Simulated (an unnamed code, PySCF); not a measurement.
Noncovalent pair: HF (SMILES F) (first 2 atoms) with CH4 (SMILES C); geometry from B3LYP-D3(BJ)/def2-TZVP, rigid monomers moved along the line of their centres of mass till H2···C3 is 3.21 Å.
(charge 0, multiplicity 1):
| atom | x (Å) | y (Å) | z (Å) |
|---|---|---|---|
| F | -0.3093 | -0.0240 | -0.3173 |
| H | -0.2490 | -0.0113 | 0.6076 |
| C | 0.0353 | -0.0347 | 3.8051 |
| H | -0.1680 | 0.9816 | 3.4653 |
| H | 0.1127 | -0.0281 | 4.8907 |
| H | -0.7795 | -0.7005 | 3.5182 |
| H | 0.9782 | -0.3909 | 3.3891 |

Monomers are frozen at their geometry in the pair; levels with a basis set take the counterpoise correction.

Cores are frozen in the correlated methods. CBS: X⁻³ extrapolation of the correlation energy, Hartree–Fock from the larger set. Rows in 6-31G* carry no dispersion term and start afresh at each structure (6-31G* with six Cartesian d functions). MP2/6-31G* freezes PySCF's default core.

Run with the unnamed code (Gaussian orbitals); PySCF for 6-31G* rows, the dispersion terms.

Task: Give the interaction energy at the level PBE-D3(BJ)/def2-TZVPPD.

Result: -0.9 kcal/mol

The unnamed code is a program for electronic structure.
